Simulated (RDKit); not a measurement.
# C2H2N2S (1,2,4-thiadiazole) at 3 levels

Aim: a comparison of 3 runs (MMFF94, UFF, extended Hückel) of C2H2N2S (1,2,4-thiadiazole). Input form: a Python script.

The results are computed with RDKit 2026.09.1.

2 further runs of the same task are left out: 2 set aside as unsound or not needed.

### 1 The structure to begin with

The species is C2H2N2S (7 atoms), meant as a singlet with charge 0. SMILES: `c1ncsn1`. Geometry: relaxed at GFN2-xTB.

Bond lengths: C1–N2 1.345 Å, N2–C3 1.290 Å, C3–S4 1.731 Å, C1–N5 1.303 Å, S4–N5 1.629 Å, C1–H6 1.074 Å, C3–H7 1.070 Å. Angles: C1–N2–C3 109.1°, N2–C1–N5 118.5°, N2–C3–S4 112.0°, C3–S4–N5 90.7°, C1–N5–S4 109.6°, N2–C1–H6 120.7°, N5–C1–H6 120.8°, N2–C3–H7 124.7°, S4–C3–H7 123.2°.

### 2 A single-point energy at MMFF94 (run 1)

Input file mol.xyz:

```xyz
7

C     -0.504350     0.880340     0.312680
N      0.334000     0.013070     0.907970
C      0.663290    -0.904110     0.062900
S     -0.087800    -0.666760    -1.478600
N     -0.830250     0.675820    -0.932190
H     -0.896470     1.722480     0.852000
H      1.321580    -1.720830     0.275230
```

Input file ff.py:

```python
import json
import numpy as np
from rdkit import Chem
from rdkit.Chem import AllChem
from rdkit.Chem import rdDetermineBonds

m = Chem.MolFromXYZFile("mol.xyz")
rdDetermineBonds.DetermineBonds(m, charge=0)
print("perceived SMILES:", Chem.MolToSmiles(Chem.RemoveHs(m)))
symbols = [a.GetSymbol() for a in m.GetAtoms()]
start = m.GetConformer().GetPositions().copy()

props = AllChem.MMFFGetMoleculeProperties(m, mmffVariant="MMFF94")
ff = AllChem.MMFFGetMoleculeForceField(m, props)
e = ff.CalcEnergy()
g = np.array(ff.CalcGrad()).reshape(-1, 3)
print(f"MMFF94 energy {e:.5f} kcal/mol, gradient norm {np.linalg.norm(g):.4f} kcal/mol/angstrom")
print("atom  type  charge   gradient")
for i, a in enumerate(symbols):
    print(f"{a:<2}{i + 1:<3} {props.GetMMFFAtomType(i):4d} {props.GetMMFFPartialCharge(i):8.4f}  " + " ".join(f"{c:9.4f}" for c in g[i]))
names = ["Bond", "Angle", "StretchBend", "Oop", "Torsion", "VdW", "Ele"]
terms = []
for name in names:
    for other in names:
        getattr(props, f"SetMMFF{other}Term")(other == name)
    terms.append(AllChem.MMFFGetMoleculeForceField(m, props).CalcEnergy())
    print(f"{name:<12} {terms[-1]:11.5f} kcal/mol")
json.dump(dict(symbols=symbols, start=start.tolist(), energy=e, gradient=g.tolist(), charges_other=[props.GetMMFFPartialCharge(i) for i in range(len(symbols))], atom_types=[str(props.GetMMFFAtomType(i)) for i in range(len(symbols))], energy_term_names=names, energy_terms=terms), open("results.json", "w"))
```

Launch:

```console
$ python ff.py
```

Standard output:

```text
perceived SMILES: c1ncsn1
MMFF94 energy 9.43296 kcal/mol, gradient norm 84.4441 kcal/mol/angstrom
atom  type  charge   gradient
C 1     64   0.3660    -0.9174   -6.1192  -14.0280
N 2     66  -0.5653   -11.4907   -6.3710  -42.2677
C 3     63   0.2281    -4.1911   21.5186   29.1916
S 4     44   0.1807   -13.8696   15.1075   -8.3632
N 5     65  -0.5095    31.5184  -24.7322   37.0898
H 6      5   0.1500     4.0889   -6.3291   -0.9450
H 7      5   0.1500    -5.1384    6.9253   -0.6776
Bond             2.11270 kcal/mol
Angle            2.84009 kcal/mol
StretchBend     -0.79453 kcal/mol
Oop              0.00000 kcal/mol
Torsion          0.00001 kcal/mol
VdW              0.11253 kcal/mol
Ele              5.16217 kcal/mol
```

It took 0.21 s on 1 thread of Arm Neoverse V1, shared host.

### 3 A single-point energy at UFF (run 2)

Input file mol.sdf:

```

     RDKit          3D

  7  7  0  0  0  0  0  0  0  0999 V2000
   -0.5044    0.8803    0.3127 C   0  0  0  0  0  0  0  0  0  0  0  0
    0.3340    0.0131    0.9080 N   0  0  0  0  0  0  0  0  0  0  0  0
    0.6633   -0.9041    0.0629 C   0  0  0  0  0  0  0  0  0  0  0  0
   -0.0878   -0.6668   -1.4786 S   0  0  0  0  0  0  0  0  0  0  0  0
   -0.8302    0.6758   -0.9322 N   0  0  0  0  0  0  0  0  0  0  0  0
   -0.8965    1.7225    0.8520 H   0  0  0  0  0  0  0  0  0  0  0  0
    1.3216   -1.7208    0.2752 H   0  0  0  0  0  0  0  0  0  0  0  0
  2  1  1  0
  3  2  2  0
  4  3  1  0
  5  4  1  0
  5  1  2  0
  6  1  1  0
  7  3  1  0
M  END
$$$$
```

Input file ff.py:

```python
# UFF energy with RDKit
import json
import numpy as np
from rdkit import Chem
from rdkit.Chem import AllChem

molecule = Chem.MolFromMolFile("mol.sdf", removeHs=False)
symbols = [a.GetSymbol() for a in molecule.GetAtoms()]
start = molecule.GetConformer().GetPositions().copy()

ff = AllChem.UFFGetMoleculeForceField(molecule)
e = ff.CalcEnergy()
g = np.array(ff.CalcGrad()).reshape(-1, 3)
print(f"UFF energy {e:.5f} kcal/mol, gradient norm {np.linalg.norm(g):.4f} kcal/mol/angstrom")
json.dump(dict(symbols=symbols, start=start.tolist(), energy=e, gradient=g.tolist()), open("results.json", "w"))
```

Launch:

```console
$ python ff.py
```

Standard output:

```text
UFF energy 51.71908 kcal/mol, gradient norm 187.3492 kcal/mol/angstrom
```

Run time: 0.2 s. Hardware: 1 thread of Arm Neoverse V1, shared host.

### 4 Energy and one-electron properties at extended Hückel (run 3)

mol.xyz is that of step 2.

Input file job.py:

```python
import json
import numpy as np
from rdkit import Chem
from rdkit.Chem import AllChem
from rdkit.Chem import rdDetermineBonds
from rdkit.Chem import rdEHTTools

mol = Chem.MolFromXYZFile("mol.xyz")
symbols = [a.GetSymbol() for a in mol.GetAtoms()]
start = mol.GetConformer().GetPositions().copy()

ok, res = rdEHTTools.RunMol(mol, keepOverlapAndHamiltonianMatrices=True)
if not ok:
    raise RuntimeError("the extended Hueckel run failed")
eps = np.array(res.GetOrbitalEnergies())
nel = res.numElectrons
homo = (nel + 1) // 2 - 1
print(f"{res.numOrbitals} orbitals, {nel} valence electrons, sum of one-electron energies {res.totalEnergy:.4f} eV")
for i in range(max(0, homo - 8), min(len(eps), homo + 6)):
    print(f"{i + 1:4d} {eps[i]:10.4f} eV", "(HOMO)" if i == homo else "(LUMO)" if i == homo + 1 else "")
q = np.array(res.GetAtomicCharges())
print("Mulliken charges:", " ".join(f"{a}{i + 1}={c:+.3f}" for i, (a, c) in enumerate(zip(symbols, q))))
op = res.GetReducedOverlapPopulationMatrix()
pairs = [(k, i, op[i * (i + 1) // 2 + k]) for i in range(len(symbols)) for k in range(i) if abs(op[i * (i + 1) // 2 + k]) > 0.1]
print("reduced overlap populations above 0.1")
for k, i, p in pairs:
    print(f"  {symbols[k]}{k + 1}-{symbols[i]}{i + 1} {p:7.3f}")
json.dump(dict(symbols=symbols, start=start.tolist(), energy=res.totalEnergy * 23.060548, homo=eps[homo], lumo=eps[homo + 1] if homo + 1 < len(eps) else None, orbital_energies=eps.round(4).tolist(), charges_mulliken=q.tolist(), bond_orders=[[k + 1, i + 1, round(p, 4)] for k, i, p in pairs], nel=nel), open("results.json", "w"))
```

Launch:

```console
$ python job.py
```

Standard output:

```text
22 orbitals, 26 valence electrons, sum of one-electron energies -460.8273 eV
   5   -18.6901 eV
   6   -15.6258 eV
   7   -15.3403 eV
   8   -14.7233 eV
   9   -13.7814 eV
  10   -13.3591 eV
  11   -13.0885 eV
  12   -11.9797 eV
  13   -11.6325 eV (HOMO)
  14    -8.2434 eV (LUMO)
  15    -7.5167 eV
  16     0.8472 eV
  17     6.9510 eV
  18     9.4424 eV
Mulliken charges: C1=+0.557 N2=-0.879 C3=+0.092 S4=+1.191 N5=-1.027 H6=+0.026 H7=+0.041
reduced overlap populations above 0.1
  C1-N2   0.951
  C1-C3  -0.166
  N2-C3   0.977
  C1-S4  -0.164
  N2-S4  -0.114
  C3-S4   0.963
  C1-N5   1.048
  S4-N5   0.713
  C1-H6   0.811
  C3-H7   0.803
```

It took 0.21 s on 1 thread of Arm Neoverse V1, shared host.

Atomic charges (e):

```
atom  Mulliken
  C1    +0.557
  N2    -0.879
  C3    +0.092
  S4    +1.191
  N5    -1.027
  H6    +0.026
  H7    +0.041
```

### 5 All runs side by side

```
run            level        task  energy (Eh)  largest force (eV/Å)  wall time
  1           MMFF94      energy     0.015032                 2.368     0.21 s
  2              UFF      energy     0.082420                 5.125      0.2 s
  3  extended Hückel  properties   -16.935091                     –     0.21 s
```

### 6 Results

| quantity | value |
| --- | --- |
| run 3: sum of orbital energies | -16.93509 Eh |
| run 3: HOMO energy | -11.63 eV |
| run 3: LUMO energy | -8.24 eV |
| run 3: HOMO–LUMO gap | 3.39 eV |

**Reading.** Force-field and semi-empirical energies have zeros of their own, so their totals don't compare. All runs together took 0.62 s, the longest 0.21 s.
